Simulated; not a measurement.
The input, for the program:

```yaml
crystal:
  periodic: [false, false, false]
  atoms:
    - {symbol: Ga, position_ang: [0.000000, 0.000000, -0.055194]}
    - {symbol: H, position_ang: [0.000000, 1.520673, -0.197915]}
    - {symbol: H, position_ang: [0.000000, 0.382522, 2.106890]}
    - {symbol: H, position_ang: [0.000000, -1.520673, -0.197915]}
    - {symbol: H, position_ang: [0.000000, -0.382522, 2.106890]}
basis:
  gaussian: {orbitals: cc-pVDZ, fitting: {mean_field: def2-universal-jkfit}}
total_charge: 1
magnetization: {spin_polarized: false}
hamiltonian: {xc: {name: PBE}}
correlation: {method: ccsd_t, electrons: valence}
accuracy: high
```

```sh
$ dft run in.yaml --threads 1 --pin off --events-out ev --progress --plain --max-ram 2393MiB
```

Output:

```
338 factors; integrals over basis functions are off by at most 3.5e-1 eV
mean field evaluation 1: about -52423.5923 eV, gradient 1.6e1 eV
mean field evaluation 2: about -52423.5910 eV, gradient 1.6e1 eV
mean field evaluation 4: about -52424.6109 eV, gradient 1.9e0 eV
mean field evaluation 8: about -52424.6208 eV, gradient 6.3e-3 eV
mean field evaluation 16: about -52424.6208 eV, gradient 2.5e-9 eV
mean field -52424.62081364 eV, -1926.5692802169 hartree, gradient 1.8e-9 eV, S^2 0.000000; 0 other end points of the search recorded, 0 dependent functions left out
9 core orbitals not correlated: weight in the atoms' cores, before any rotation towards them, 1.000 or more for the frozen orbitals, at most 0.000 for the correlated occupied ones
reference -52387.28855826 eV, -1925.1973451364 hartree; 8, 8 occupied and 30, 30 virtual orbitals, 338 factors
second order -2.91286638 eV of doubles, -0.50898867 eV of singles
cycle   1  -3.67721961 eV  change   -2.7e-1 eV  update   6.0e-2
cycle   2  -3.87933233 eV  change   -2.0e-1 eV  update   1.9e-2
cycle   3  -3.91085400 eV  change   -3.2e-2 eV  update   6.2e-3
cycle   4  -3.91214127 eV  change   -1.3e-3 eV  update   1.3e-3
cycle   5  -3.91230832 eV  change   -1.7e-4 eV  update   3.2e-4
cycle   6  -3.91222293 eV  change    8.5e-5 eV  update   1.2e-4
cycle   7  -3.91224153 eV  change   -1.9e-5 eV  update   3.0e-5
cycle   8  -3.91224844 eV  change   -6.9e-6 eV  update   6.8e-6
cycle   9  -3.91224602 eV  change    2.4e-6 eV  update   2.1e-6
cycle  10  -3.91224564 eV  change    3.8e-7 eV  update   4.7e-7
cycle  11  -3.91224574 eV  change   -9.8e-8 eV  update   1.3e-7
cycle  12  -3.91224569 eV  change    4.5e-8 eV  update   4.1e-8
cycle  13  -3.91224574 eV  change   -4.4e-8 eV  update   1.7e-8
cycle  14  -3.91224564 eV  change    9.3e-8 eV  update   5.2e-8
cycle  15  -3.91224560 eV  change    4.5e-8 eV  update   1.7e-8
cycle  16  -3.91224559 eV  change    9.2e-9 eV  update   4.1e-9
cycle  17  -3.91224559 eV  change    3.2e-9 eV  update   1.1e-9
cycle  18  -3.91224558 eV  change   3.0e-10 eV  update  3.0e-10
perturbative correction -0.08235706 eV, -0.0030265661 hartree
Total energy: -52391.28316090 eV, -1925.3441440759 hartree
```

Ran on 1 thread of Arm Neoverse V2, shared host: 2 s wall, 0.1 GiB peak host memory.
